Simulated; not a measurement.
Consider the substitution at a C–B bond: `BC#N` + `C=N` → `C=NC#N` + BH₃.

Computed with an electronic-structure code on PBE0-D4/def2-TZVP structures; ΔE is electronic, products minus reactants. CCSD(T)/CBS adds triple-zeta CCSD(T) − MP2 to the extrapolated MP2 energy (def2 sets, frozen cores). This one scheme is used for every species. Functionals use def2-TZVPP.

`BC#N`:

```xyz
5

B     0.237    0.486    0.283
C    -0.354   -0.726   -0.423
N    -0.803   -1.645   -0.957
H     1.417    0.632    0.281
H    -0.496    1.254    0.816
```

`C=N`:

Z-matrix (Å, degrees):
```
C
N 1 1.261
H 1 1.096 2 124.9
H 1 1.092 2 118.8 3 -180.0
H 2 1.021 1 111.0 3 -0.0
```

`C=NC#N`:

Cartesian coordinates in Å:
```
C -0.943 -0.091 -0.040
N 0.161 -0.335 -0.617
C 1.308 0.060 -0.062
N 2.352 0.358 0.333
H -1.023 0.439 0.911
H -1.855 -0.430 -0.525
```

BH₃:

Cartesian coordinates in Å:
```
B 0.000 0.000 0.000
H 0.644 0.163 0.992
H 0.251 0.626 -0.984
H -0.895 -0.789 -0.007
```

CCSD(T)/CBS gives +1.04 eV.

Question: Another level gave +0.93 eV. Which?
A. revPBE-D4/def2-TZVPP
B. CCSD/def2-TZVPP
C. r2SCAN0/def2-TZVPP
D. B2PLYP/def2-TZVPP

Answer: C. r2SCAN0 0.93, B2PLYP 0.97, revPBE-D4 0.85, CCSD/def2-TZVPP 1.03 eV.

Largest T1 diagnostic among the species: 0.016.

At CCSD(T), def2-SVP lies −0.10 eV from the extrapolated value and def2-TZVPP −0.03 eV. From BLYP to BHLYP (50 % exact exchange), in def2-TZVPP and without D4, ΔE moves by +0.04 eV. Leaving LDA and LC-ωPBE aside and taking each functional with its dispersion term where it has one, the values, not all of them listed here, spread over 0.15 eV, from revPBE-D4 to ωB97M-V. LDA lies −0.07 eV from PBE without D4.

CCSD(T)/CBS has its own doubt, a few kJ/mol and more with outer-core shells, so smaller differences from it don't rank the levels.

Wall times of runs on species here (4 to 6 atoms): CCSD(T)/def2-SVP single point (4 runs), 0.3 to 1.2 s each; revPBE-D4/def2-TZVPP single point (4 runs), 0.5 to 1.1 s each; LC-wPBE/def2-TZVPP single point, 1.4 s; CCSD(T)/def2-TZVPP single point (4 runs), 0.85 to 20 s each; wB97M-V/def2-TZVPP single point (4 runs), 1.5 to 5.5 s each; PBE0-D4/def2-TZVP vibrational analysis (4 runs), 3.5 to 42 s each. They ran on 2 threads of Arm Neoverse V2 (where recorded). Some hosts were shared, so the times are rough. The program was a development build.
